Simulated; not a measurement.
Reaction: CH2O2 (SMILES O=CO) → CHO2 (SMILES O=[C]O, doublet) + H (doublet) (the C-H bond breaks)
Each species at its own B3LYP-D3(BJ)/def2-TZVP minimum, one conformer: in both the acid and the radical the O-H hydrogen lies on the side of the other oxygen. For the radical this is the cis form, which lies above the trans form, so the bond energy is somewhat higher than to the most stable radical.

Property: bond dissociation energy (electronic), in kcal/mol. Radicals and triplets start from unrestricted determinants; spin-orbit coupling is neglected. CBS(X,Y): correlation extrapolated as X^-3, Hartree-Fock from the larger set (Q,5: extrapolated as (X+1)exp(-9√X)). A bracket is a step between two methods taken in the basis named. The functionals are non-relativistic, so their misses hold any scalar relativity. Double hybrids freeze cores in their MP2 part. '+ core + X2C': CCSD(T) terms for core correlation (cc-pwCVTZ) and scalar relativity (cc-pVTZ-DK). For partners of very few electrons the exact lower level stands in for a higher one.

CCSD(T)/CBS(cc-pVQZ,cc-pV5Z) + [CCSDT(Q) - CCSD(T)]/cc-pVDZ + core + X2C gives 106.9 kcal/mol.

### Question
How far off this value is PBE/def2-TZVPD, in which direction, and which of these levels come nearer: r2SCAN/def2-TZVPD, B2PLYP/def2-TZVPD, CCSD(T)/CBS(cc-pVQZ,cc-pV5Z) + core + X2C?

### Answer
PBE gives 101.4 kcal/mol, 5.5 kcal/mol below it. Differences of the others: r2SCAN/def2-TZVPD -4.8; B2PLYP/def2-TZVPD -3.1; CCSD(T)/CBS(cc-pVQZ,cc-pV5Z) + core + X2C 0.2 kcal/mol. Nearer than PBE: r2SCAN/def2-TZVPD, B2PLYP/def2-TZVPD, CCSD(T)/CBS(cc-pVQZ,cc-pV5Z) + core + X2C.
